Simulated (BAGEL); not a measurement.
**A workflow on singlet CH4BO+**

We compute the energy (singlet CH4BO+, HF/6-31G*), then a single-point energy (doublet CH4BO, NEVPT2(3,3)/6-31G*), then the energy (doublet CH4BO, CASPT2(3,3)/6-31G*) of CH4BO. 

The results are computed with BAGEL 1.2.2.

3 further runs of the same task are left out: 3 set aside as unsound or not needed.

### Step 1. Starting point

CH4BO+ has 7 atoms, charge +1, and is taken as a singlet. As SMILES of the parent species, `[BH]OC`. The B1–H4 distance was set to 1.630 Å, away from the relaxed value. That shape belongs to the parent species and isn't relaxed for this state. At this shape a bond of the SMILES string is far longer than usual.

Bond lengths: B1–O2 1.320 Å, O2–C3 1.426 Å, C3–H5 1.093 Å, C3–H6 1.090 Å, C3–H7 1.090 Å. Angles: B1–O2–C3 124.1°, O2–C3–H5 110.9°, O2–C3–H6 108.4°, O2–C3–H7 108.4°, H5–C3–H6 109.9°, H5–C3–H7 109.9°, H6–C3–H7 109.2°. A long bond or contact: B1–H4 1.630 Å.

### Step 2. The energy at HF/6-31G(d) (density fitting with svp-jkfit, spherical functions) (run 1)

input.json reads:

```json
{ "bagel" : [

{
  "title" : "molecule",
  "basis" : "6-31gs.json",
  "df_basis" : "svp-jkfit",
  "geometry" : [
    { "atom" : "B", "xyz" : [    -2.28936541,    -2.30307537,     0.35368681 ] },
    { "atom" : "O", "xyz" : [    -0.31044421,    -1.70100863,     1.74717085 ] },
    { "atom" : "C", "xyz" : [     1.41789931,     0.27507798,     1.14132466 ] },
    { "atom" : "H", "xyz" : [    -3.07741899,    -0.89610813,    -2.27069491 ] },
    { "atom" : "H", "xyz" : [     0.88046120,     1.21124831,    -0.61895523 ] },
    { "atom" : "H", "xyz" : [     1.41941109,     1.63700360,     2.68787652 ] },
    { "atom" : "H", "xyz" : [     3.30138933,    -0.54014987,     0.95556458 ] }
  ]
},

{ "title" : "hf", "charge" : 1 },

{ "title" : "print", "file" : "orbitals.molden", "orbitals" : "true" }

]}
```

The basis set 6-31G* is read from a file made from the Basis Set Exchange's data (not shown).

Launch:

```bash
$ BAGEL_NUM_THREADS=1 BAGEL input.json > input.out
```

Standard output:

```text
* using 1 threads per process

  ===============================================================
  ===============================================================

  *** Geometry ***

  { "atom" : "B", "xyz" : [     -2.289365,     -2.303075,      0.353687 ] },
  { "atom" : "O", "xyz" : [     -0.310444,     -1.701009,      1.747171 ] },
  { "atom" : "C", "xyz" : [      1.417899,      0.275078,      1.141325 ] },
  { "atom" : "H", "xyz" : [     -3.077419,     -0.896108,     -2.270695 ] },
  { "atom" : "H", "xyz" : [      0.880461,      1.211248,     -0.618955 ] },
  { "atom" : "H", "xyz" : [      1.419411,      1.637004,      2.687877 ] },
  { "atom" : "H", "xyz" : [      3.301389,     -0.540150,      0.955565 ] },

  Number of auxiliary basis functions:      299

  Since a DF basis is specified, we compute 2- and 3-index integrals:
    o Being stored without compression. Storage requirement is 0.006 GB

  Number of basis functions:       50
  Number of electrons      :       23

    * METHOD: MOLECULE                             0.07

  *** RHF ***

  === Nuclear Repulsion ===
    63.6803944706

      * DIIS with orbital gradients will be used.

  === RHF iteration (6-31gs.json) ===
      0       -139.22439230          0.02674893           0.01
      1       -139.30866438          0.02044924           0.01
      2       -139.36525121          0.00261051           0.01
[... 11 lines of this table left out ...]
     14       -139.36728031          0.00000000           0.01
    * SCF iteration converged.

    * Permanent dipole moment:
           (    1.303875,     0.353067,     0.972954) a.u.

    * METHOD: HF                                   0.21

    * METHOD: PRINT                                0.01

  ===============================================================
```

Wall time 0.42 s (1 thread of Arm Neoverse V1, shared host); peak memory 0.14 GiB.

### Step 3. Doublet neutral CH4BO: the energy at NEVPT2(3,3)/6-31G(d) (density fitting with svp-jkfit, spherical functions) (run 2)

input.json, as its differences from that of step 2:

```diff
@@ -17,5 +17,35 @@
 
-{ "title" : "hf", "charge" : 1 },
+{
+  "title" : "hf",
+  "charge" : 1
+},
 
-{ "title" : "print", "file" : "orbitals.molden", "orbitals" : "true" }
+{
+  "title" : "casscf",
+  "nstate" : 1,
+  "nact" : 3,
+  "nclosed" : 10,
+  "nspin" : 1,
+  "active" : [9, 12, 14],
+  "maxiter" : 200,
+  "natocc" : true
+},
+
+{
+  "title" : "nevpt2",
+  "nstate" : 1,
+  "nact" : 3,
+  "nclosed" : 10,
+  "nspin" : 1,
+  "active" : [9, 12, 14],
+  "maxiter" : 200,
+  "natocc" : true,
+  "ncore" : 3
+},
+
+{
+  "title" : "print",
+  "file" : "orbitals.molden",
+  "orbitals" : true
+}
```

The basis set 6-31G* is read from a file made from the Basis Set Exchange's data (not shown).

Launch:

```bash
$ BAGEL_NUM_THREADS=1 BAGEL input.json > input.out
```

Standard output:

```text
* using 1 threads per process

  ===============================================================
  ===============================================================

  *** Geometry ***

[... 31 lines left out ...]
    * SCF iteration converged.
[... 1 line left out ...]
    * Permanent dipole moment:
[... 28 lines left out ...]
    * Second-order optimization converged. *
[... 11 lines left out ...]
     * ci vector, state   0, <S^2> = 0.7500
[... 6 lines left out ...]
    * METHOD: CASSCF                               0.59

    * freezing 3 orbitals

  === DF-NEVPT2 calculation ===

    * 3-index integral transformation done
    * assembly done

      NEVPT2 correlation energy:   -0.3450352162      0.04

          (+0)     -0.3021381921
          (+0)'    -0.0052178612
          (+1)     -0.0110137366
          (+1)'    -0.0002297428
          (+2)     -0.0002469879
          (-1)     -0.0159299981
          (-1)'    -0.0031011112
          (-2)     -0.0071575863

      NEVPT2 total energy:       -140.0279620962

    * METHOD: NEVPT2                               0.07

    * METHOD: PRINT                                0.01

  ===============================================================
```

Wall time 1.1 s (1 thread of Arm Neoverse V1, shared host); peak memory 0.14 GiB.

### Step 4. Doublet neutral CH4BO: the energy at CASPT2(3,3)/6-31G(d) (density fitting with svp-jkfit, spherical functions) (run 3)

job.json reads:

```json
{ "bagel" : [

{
  "title" : "molecule",
  "basis" : "6-31gs.json",
  "df_basis" : "svp-jkfit",
  "geometry" : [
    { "atom" : "B", "xyz" : [    -2.28936541,    -2.30307537,     0.35368681 ] },
    { "atom" : "O", "xyz" : [    -0.31044421,    -1.70100863,     1.74717085 ] },
    { "atom" : "C", "xyz" : [     1.41789931,     0.27507798,     1.14132466 ] },
    { "atom" : "H", "xyz" : [    -3.07741899,    -0.89610813,    -2.27069491 ] },
    { "atom" : "H", "xyz" : [     0.88046120,     1.21124831,    -0.61895523 ] },
    { "atom" : "H", "xyz" : [     1.41941109,     1.63700360,     2.68787652 ] },
    { "atom" : "H", "xyz" : [     3.30138933,    -0.54014987,     0.95556458 ] }
  ]
},

{ "title" : "hf", "charge" : 1 },

{ "title" : "casscf", "nstate" : 1, "nact" : 3, "nclosed" : 10, "nspin" : 1, "active" : [9, 12, 14], "maxiter" : 200, "natocc" : true },

{ "title" : "print", "file" : "orbitals.molden", "orbitals" : true },

{ "title" : "smith", "method" : "caspt2", "ms" : true, "xms" : true, "sssr" : true, "shift" : 0.2, "shift_imag" : true, "ncore" : 3 }

]}
```

The basis set 6-31G* is read from a file made from the Basis Set Exchange's data (not shown).

Launch:

```bash
$ BAGEL_NUM_THREADS=1 BAGEL job.json > job.out
```

Standard output:

```text
* using 1 threads per process

  ===============================================================
  ===============================================================

  *** Geometry ***

[... 33 lines left out ...]
    * Permanent dipole moment:
[... 40 lines left out ...]
     * ci vector, state   0, <S^2> = 0.7500
[... 24 lines left out ...]
       #      aibj      arbs      arbi      airj      risj      airs      arst      rist         Etot      error   time
[... 9 lines left out ...]
      ------------------------------------------------------------------------------------------------------------------

    * CASPT2 energy : state  0     -140.0340290369
        w/o shift correction       -140.0323829352
        reference weight              0.9007255871

    * METHOD: SMITH                                0.18

  ===============================================================
```

It took 1.2 s on 1 thread of Arm Neoverse V1, shared host; peak memory 0.14 GiB.

### Step 5. What came out

| quantity | value |
| --- | --- |
| run 1, HF/6-31G*: total energy | -139.36728 Eh |
| run 1, HF/6-31G*: HOMO energy | -19.65 eV |
| run 1, HF/6-31G*: LUMO energy | -6.96 eV |
| run 1, HF/6-31G*: HOMO–LUMO gap | 12.69 eV |
| doublet neutral CH4BO, run 2: total energy | -140.02796 Eh |
| doublet neutral CH4BO, run 3: total energy | -140.03403 Eh |
